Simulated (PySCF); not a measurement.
Isomers of C4H6O. Level of theory: TDDFT CAM-B3LYP/def2-SVPD, vertical, gas phase, core orbitals frozen in the response (PySCF). Geometries: PBE0-D3(BJ)/def2-SVP; one conformer of each isolated species. Triplets are in the Tamm–Dancoff approximation.

A. `C=C=COC`
B. `O=C1CCC1`
C. `C(O)C1C=C1`
D. `C=C[C@@H]1CO1`

Lowest singlet levels (six at most, fewer where fewer were computed) with oscillator strengths:

1. 287 nm (f 0.000); 176 nm (f 0.038); 160 nm (f 0.002); 157 nm (f 0.001); 156 nm (f 0.015); 154 nm (f 0.000); T1 3.79 eV
2. 203 nm (f 0.039); 194 nm (f 0.019); 179 nm (f 0.008); 169 nm (f 0.004); 167 nm (f 0.028); 165 nm (f 0.014); T1 4.06 eV
3. 179 nm (f 0.296); 172 nm (f 0.207); 167 nm (f 0.074); 161 nm (f 0.011); 156 nm (f 0.005); 150 nm (f 0.004); T1 4.21 eV
4. 264 nm (f 0.001); 195 nm (f 0.017); 185 nm (f 0.291); 184 nm (f 0.019); 176 nm (f 0.010); 167 nm (f 0.423); T1 4.20 eV

**Question.** Match each spectrum to its molecule.

**Answer.** 1 = B, 2 = C, 3 = D, 4 = A.
- A: S1 at 4.69 eV, HOMO→LUMO (87%), HOMO→LUMO+1 (9%); Löwdin shares by element: HOMO carbon 61% or more, oxygen 27%; LUMO carbon 73% (atoms not listed hold the other 27%); HOMO -7.82 and LUMO 0.93 eV.
- B: S1 at 4.32 eV, HOMO→LUMO (94%); S1 has the pattern of n→π* at C=O; HOMO -8.69 and LUMO 0.44 eV; point group Cs, 2 of its 6 listed states under f = 0.0005.
- C: S1 at 6.11 eV, HOMO→LUMO (87%); Löwdin shares by element: HOMO carbon 59% or more, oxygen 16% (atoms not listed hold the other 25%); LUMO carbon 72% or more, hydrogen 8% or more (atoms not listed hold the other 20%); HOMO -8.67 and LUMO 0.75 eV.
- D: S1 at 6.92 eV, HOMO→LUMO (72%), HOMO-1→LUMO (23%); Löwdin shares by element: HOMO carbon 67% or more, oxygen 14% (atoms not listed hold the other 19%); LUMO carbon 63% or more, hydrogen 6% or more, oxygen 6% (atoms not listed hold the other 25%); HOMO -8.83 and LUMO 0.89 eV.

Timing: 4 timed runs behind this (TDDFT CAM-B3LYP/def2-SVPD; inputs of 11 atoms) needed 24 to 87 s of wall time each, on one thread of Arm Neoverse V2 or Intel Xeon Platinum 8488C (where recorded). Some hosts were shared with other jobs, which can slow a run.
